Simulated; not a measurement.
System: CH, charge 1, singlet. The singlet (¹Σ⁺) is the ground state of CH+. CH+ (parent SMILES [CH], singlet).
B3LYP-D3(BJ)/def2-TZVP minimum from the program:
```
C
H 1 1.1375
```
Charge +1, spin multiplicity 1.

Total energies in cc-pVQZ, 4 correlated electrons, 1 frozen orbitals. Radicals and triplets start from unrestricted determinants; spin-orbit coupling is neglected. Correlated methods leave the cores frozen. No relativity. The restricted determinant of CH+ (parent SMILES [CH], singlet) is unstable towards broken spin symmetry in at least one set run.

```csv
method,program,energy (Eh),error against FCI (mEh)
HF,unnamed code,-37.90923,121.34
MP2,unnamed code,-38.00004,30.53
CCSD,unnamed code,-38.02770,2.88
CCSD(T),unnamed code,-38.03005,0.52
CCSDT(Q),unnamed code,-38.03054,0.03
CCSDTQ,unnamed code,-38.03057,0.00
FCI,unnamed code,-38.03057,0.00
```

Rough core times of the program's runs on a shared machine: CCSD(T) under 20 s, CCSDT(Q) under 20 s, CCSDTQ 80 s, FCI under 20 s.
